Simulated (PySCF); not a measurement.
Lewis adducts of Al(Cl)3. Gas-phase values, no solvent. One relaxed conformer stands for each flexible species; it need not be the lowest. Strings in code marks are SMILES.

All values below come from PBE-D3(BJ)/def2-TZVP // PBE0-D3(BJ)/def2-SVP (PySCF). Excitations are Tamm–Dancoff values on a coarser integration grid. The basis has no diffuse functions, so Rydberg states are missing or too high.

| species | T1 excitation (TDA) (eV) | S1 oscillator strength |
|---|---|---|
| free base NH3 (`N`) | – | – |
| free base N(CH3)3 (`CN(C)C`) | 5.00 | [?] |
| adduct with O(CH3)2 ([Al(Cl)3(O(CH3)2)]) | 6.33 | 0.000 |
| adduct with pyridine ([Al(Cl)3(pyridine)]) | [?] | 0.000 |
| free base pyridine (`c1ccncc1`) | [?] | 0.004 |
| adduct with CH3CN ([Al(Cl)3(CH3CN)]) | 4.22 | 0.002 |
| free base CH3CN | – | 0.000 |
| adduct with CH3OH | 5.80 | 0.000 |

Some entries are withheld; supply them.


- free base N(CH3)3 (`CN(C)C`), S1 oscillator strength: 0.043
- adduct with pyridine ([Al(Cl)3(pyridine)]), T1 excitation (TDA) (eV): 3.37
- free base pyridine (`c1ccncc1`), T1 excitation (TDA) (eV): 3.73
